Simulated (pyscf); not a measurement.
Elementary routes open to `[OH][AlH2]` + `[H]` [doublet] in the gas phase (doublet surface):
A. `[O][AlH2]` [doublet] + `[H][H]` (H–O broken; H–H formed)
B. `[OH][AlH]` [doublet] + `[H][H]` (Al–H broken; H–H formed)

Single points on ωB97X-D3(BJ)/def2-SVP structures (PySCF, gas phase).

Rank the routes by free-energy barrier at 298 K, lowest first, for ωB97M-D3(BJ)/def2-TZVP energies (ideal gas, 1 atm, RRHO with modes under 100 cm⁻¹ raised to 100, one conformer, R ln 2 for chiral ones without a mode under 150 cm⁻¹).

B (33.9 kJ/mol), A (101.8 kJ/mol)

Route B is the fastest of these, ahead of the next by 67.9 kJ/mol. The most stable products are those of B (ΔG = -76.4 kJ/mol), so kinetics and thermodynamics agree. At 1200 K B is still the fastest. Only these routes are compared; each barrier is that of the saddle found, and lower ones may exist.
